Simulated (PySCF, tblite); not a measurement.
## Complex of fluoroform and bromide

A gas-phase complex of fluoroform and bromide; charge -1, singlet. The structure comes from a short search (6 tight-binding starts) and was relaxed by PBE0-D3(BJ)/def2-SVPD; another way of binding may lie lower. Frequencies by PBE0-D3(BJ)/def2-SVPD show no clear imaginary mode.

Parts: 1 = fluoroform (FC(F)F), atoms 1–5; 2 = bromide ([Br-]), atoms 6, charge -1.

```xyz
6

F     1.178   -0.642   -0.221
C    -0.031   -0.095   -0.008
F     0.029    1.175   -0.442
F    -0.902   -0.742   -0.801
H    -0.325   -0.153    1.061
Br   -0.932   -0.284    3.392
```
Atom numbers follow the order of the file, from 1.

```tsv
contact	kind (by geometry)	distance (Å)	angle (°)
H5···Br6	C–H hydrogen bond	2.413	179
```

Interaction energies are complex less parts, with the parts frozen as they stand in it; counterpoise-corrected, in kcal/mol (PySCF).

Task: Give the interaction energy at each level run.

Result: 
```tsv
level	interaction	superposition error removed
wB97M-D3(BJ)/def2-TZVPD	-13.59	-0.13
PBE0-D3(BJ)/def2-TZVPD	-14.41	-0.16
```

Task: What holds them together? Decompose the wB97M-D3(BJ)/def2-TZVPD energy: frozen parts, their antisymmetrised product, then relaxation.

Result: electrostatic -18.1, Pauli repulsion +12.4, orbital relaxation -7.3, dispersion correction -0.8 kcal/mol, which sum to the value before the counterpoise correction; the Pauli term holds the exchange-correlation of the frozen density too. Of the attraction, 69 % is electrostatic, 28 % is orbital relaxation, 3 % is dispersion correction.

The parts were also relaxed and run alone, at the levels used for the complex: vibrations by PBE0-D3(BJ)/def2-SVPD; shieldings by PBE0/aug-pcSseg-2; core levels by delta-SCF with SCAN, aug-pcX-2 on the ionised atom and aug-pcseg-1 elsewhere, spin-free X2C.

Task: What does binding change?

Result: 
```csv
property,alone,in the complex,change
C2–H5 bond (Å),1.100,1.110,+0.011
"stretch carried by H5 (cm⁻¹, harmonic)",3154,3000,-153
its infrared intensity (km/mol),26,268,
shielding of H5 (ppm),24.79,19.74,-5.05
shielding of Br6 (ppm),3127.3,2987.9,-139.4
shielding of C2 (ppm),57.3,54.5,-2.8
F1 1s core level (eV),694.49,690.29,-4.20
C2 1s core level (eV),299.03,294.09,-4.94
```

The core-hole state of C2 is spin-contaminated (⟨S²⟩ 0.80 against 0.75 for a pure doublet), so that value and differences from it are less sure.

Task: What are the binding energy from relaxed parts (wB97M-D3(BJ)/def2-TZVPD), and ΔH and ΔG of association at 298.15 K and 1 atm?

Result: -13.11 kcal/mol, -13.10 with zero-point energy; ΔH -13.1 and ΔG -6.6 kcal/mol, from harmonic vibrations by PBE0-D3(BJ)/def2-SVPD with low modes damped.

Shieldings and excitations lack spin-orbit coupling, which matters at and next to atoms heavier than Zn.
